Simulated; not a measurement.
Atom: sulfur atom, S, net charge 0, triplet state.

Basis-set convergence of Hartree-Fock and CCSD(T) correlation energies (hartree) with the program. Cores are frozen in the correlated levels unless marked. UHF or UKS for open shells. No spin-orbit coupling. No relativistic terms.

```json
[
 {"basis": "cc-pV(D+d)Z", "functions": "23", "E(HF)": "-397.49702", "E(corr, CCSD(T))": "-0.10711"},
 {"basis": "cc-pV(T+d)Z", "functions": "39", "E(HF)": "-397.50938", "E(corr, CCSD(T))": "-0.14507"},
 {"basis": "cc-pV(Q+d)Z", "functions": "64", "E(HF)": "-397.51264", "E(corr, CCSD(T))": "-0.15521"},
 {"basis": "cc-pV(5+d)Z", "functions": "100", "E(HF)": "-397.51318", "E(corr, CCSD(T))": "-0.15860"}
]
```

Extrapolating the two largest sets (X = 4 and 5) as X^-3: E(corr) = (125·(-0.15860) - 64·(-0.15521))/61 = -0.1622 Eh, an estimate of the basis-set limit. The largest set recovers 97.8 % of it, the smallest 66.1 %.
